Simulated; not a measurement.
Input file:

```yaml
crystal:
  periodic: [false, false, false]
  atoms:
    - {symbol: C, position_ang: [0.021365, 0.038116, -0.000121]}
    - {symbol: H, position_ang: [1.114517, 0.052013, -0.000355]}
    - {symbol: H, position_ang: [-0.537248, 0.977859, -0.002924]}
    - {symbol: H, position_ang: [-0.831853, -1.484061, 0.004724]}
basis:
  gaussian: {orbitals: pcseg-2}
total_charge: 1
magnetization: {spin_polarized: false}
correlation: {method: ccsd_t, electrons: valence}
accuracy: high
```

```sh
$ dft run in.yaml --threads 1 --pin off --events-out ev --progress --plain --max-ram 2393MiB
```

Output:

```
1209 factors; integrals over basis functions are off by at most 3.2e-9 eV
mean field evaluation 1: about -1063.8471 eV, gradient 1.8e1 eV
mean field evaluation 2: about -1063.8467 eV, gradient 1.8e1 eV
mean field evaluation 4: about -1064.8600 eV, gradient 1.2e0 eV
mean field evaluation 8: about -1064.8670 eV, gradient 5.4e-4 eV
mean field evaluation 16: about -1064.8701 eV, gradient 1.5e-1 eV
mean field -1064.86698544 eV, -39.1331399220 hartree, gradient 1.8e-8 eV, S^2 0.000000; 0 other end points of the search recorded, 0 dependent functions left out; unrestricted orbitals would lower it
1 core orbitals not correlated: weight in the atoms' cores, before any rotation towards them, 1.000 or more for the frozen orbitals, at most 0.000 for the correlated occupied ones
reference -1064.86698544 eV, -39.1331399220 hartree; 3, 3 occupied and 68, 68 virtual orbitals, 1209 factors
second order -3.79966534 eV of doubles, -0.00000000 eV of singles
cycle   1  -4.27264472 eV  change   -4.7e-1 eV  update   5.5e-2
cycle   2  -4.51179072 eV  change   -2.4e-1 eV  update   2.4e-2
cycle   3  -4.52240572 eV  change   -1.1e-2 eV  update   6.1e-3
cycle   4  -4.52410711 eV  change   -1.7e-3 eV  update   2.0e-3
cycle   5  -4.52393015 eV  change    1.8e-4 eV  update   6.3e-4
cycle   6  -4.52388039 eV  change    5.0e-5 eV  update   1.6e-4
cycle   7  -4.52395063 eV  change   -7.0e-5 eV  update   4.5e-5
cycle   8  -4.52395472 eV  change   -4.1e-6 eV  update   1.2e-5
cycle   9  -4.52395335 eV  change    1.4e-6 eV  update   3.9e-6
cycle  10  -4.52395257 eV  change    7.8e-7 eV  update   1.4e-6
cycle  11  -4.52395297 eV  change   -4.0e-7 eV  update   4.6e-7
cycle  12  -4.52395306 eV  change   -8.8e-8 eV  update   9.5e-8
cycle  13  -4.52395295 eV  change    1.1e-7 eV  update   4.7e-8
cycle  14  -4.52395293 eV  change    1.6e-8 eV  update   2.4e-8
cycle  15  -4.52395293 eV  change    6.8e-9 eV  update   1.7e-8
cycle  16  -4.52395246 eV  change    4.7e-7 eV  update   1.3e-7
cycle  17  -4.52395236 eV  change    1.0e-7 eV  update   4.4e-8
cycle  18  -4.52395231 eV  change    5.0e-8 eV  update   1.6e-8
cycle  19  -4.52395230 eV  change    1.1e-8 eV  update   4.3e-9
cycle  20  -4.52395229 eV  change    2.0e-9 eV  update   1.3e-9
cycle  21  -4.52395229 eV  change   4.6e-10 eV  update  4.1e-10
perturbative correction -0.11620504 eV, -0.0042704566 hartree
Total energy: -1069.50714277 eV, -39.3036625590 hartree
```

Ran on 1 thread of Intel Xeon Platinum 8488C, shared host: 1.7 s wall, 0.3 GiB peak host memory.
